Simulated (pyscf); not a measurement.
PySCF, gas phase, ωB97X-D3(BJ)/def2-SVP geometries. MP2 and CC: frozen core, UHF for open shells. ΔMP2 is the change of the MP2 total energy from the triple- to the quadruple-zeta basis.

Question: How much does it cost (ΔH, 298 K, CCSD(T)/def2-TZVPP + ΔMP2(QZVPP)) to split `[CH3][C][C](=[O])[OH]` [singlet] at its C–O bond into H₃C–C•=C=O + OH•?

Answer: C–O to H₃C–C•=C=O + OH•: 51.2 kcal/mol. The radicals are drawn with the spin at the cut bond; how far it spreads was not checked. H₃C–C:–C(=O)–OH [singlet] lies 67.3 kcal/mol over its isomer H₂C=CH–C(=O)–OH (electronic energy, ωB97M-D3(BJ)/def2-TZVP). H₃C–C•=C=O lies 9.7 kcal/mol over its isomer •H₂C–CH=C=O (electronic energy, ωB97M-D3(BJ)/def2-TZVP). A restricted singlet here is unstable towards spin polarisation, as is usual where a triplet lies low; its energy is less safe. The CCSD(T) − MP2 part came from the unnamed code, without density fitting, on the same reference. Left out: the spin-orbit lowering of OH.
